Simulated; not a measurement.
Job for the program: R-BLYP/def2-TZVPPD on PH3 (SMILES P) with ghost functions. Files ending in .json are basis or fitting sets from the Basis Set Exchange.

Input:
```yaml
crystal:
  periodic: [false, false, false]
  atoms:
    - {symbol: P, position_ang: [-0.08892114, 0.44719329, 3.25024254]}
    - {symbol: H, position_ang: [1.15657952, 0.94731977, 2.80238959]}
    - {symbol: H, position_ang: [0.27003795, 0.51949106, 4.62556233]}
    - {symbol: H, position_ang: [0.29869341, -0.90768121, 3.12327460]}
basis:
  gaussian:
    orbitals: def2-TZVPPD.json
    ghost_atoms:
      - {symbol: N, position_ang: [-0.06426243, -0.11648452, 0.07645493]}
      - {symbol: H, position_ang: [-0.90630648, -0.68055080, 0.07660414]}
      - {symbol: H, position_ang: [-0.34211261, 0.83583316, -0.13135445]}
      - {symbol: H, position_ang: [0.52021951, -0.43874063, -0.68637640]}
hamiltonian:
  xc: {name: BLYP}
scf: {lower_state_search: off}
```

It printed:

```
WARN dft: RAYON_NUM_THREADS=1 ignored (pool sized by the plan → 1); use --threads N
Functional definition: BLYP
these checks for a lower state are left out or cut short: stability, starts, cluster_reference, orbital_swaps, neighbouring_geometries, increment
integrals: 0.07 GiB planned
826 factors; their error is unknown
mean field: 0.59 GiB planned
mean field evaluation 1: about -9336.3822 eV, gradient 1.7e1 eV
mean field evaluation 2: about -9336.6420 eV, gradient 1.7e1 eV
mean field evaluation 4: about -9337.4455 eV, gradient 7.2e-1 eV
mean field evaluation 8: about -9337.4274 eV, gradient 4.9e-3 eV
mean field -9337.42738796 eV, -343.1441273720 hartree, gradient 1.8e-6 eV, S^2 0.000000; 0 other end points of the search recorded, 0 dependent functions left out
reference -9337.42767188 eV, -343.1441378058 hartree; 9, 9 occupied and 178, 178 virtual orbitals, 826 factors
Total energy: -9337.42767188 eV, -343.1441378058 hartree
Checks for a lower state left out: stability, starts, cluster_reference, orbital_swaps, neighbouring_geometries, increment
```

Self-consistency was reached.

Cost: roughly 0.6 core-seconds.
